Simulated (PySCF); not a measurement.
Ligand series Pt(CO)3L. All species are isolated molecules in the gas phase. One relaxed conformer stands for each flexible species; it need not be the lowest. Multiplicities are imposed; where one is given, others were not computed. Strings in code marks are SMILES.

B3LYP has the VWN-RPA correlation part, as in Gaussian. 

A: free ligand H2O
B: L = CS ([Pt(CO)3(CS)])
C: free ligand N(CH3)3 (`CN(C)C`)
D: L = H2O ([Pt(CO)3(H2O)])
E: free ligand C2H4 (`C=C`)
F: free ligand CH3CN (`N#CC`)

Problem. Rank these by HOMO (lowest first), as B3LYP-D3(BJ)/def2-TZVP // TPSS-D3(BJ)/def2-SVP in PySCF gives it.

Solution. F (-9.14 eV), A (-8.60 eV), E (-7.61 eV), D (-7.48 eV), B (-7.21 eV), C (-5.92 eV)
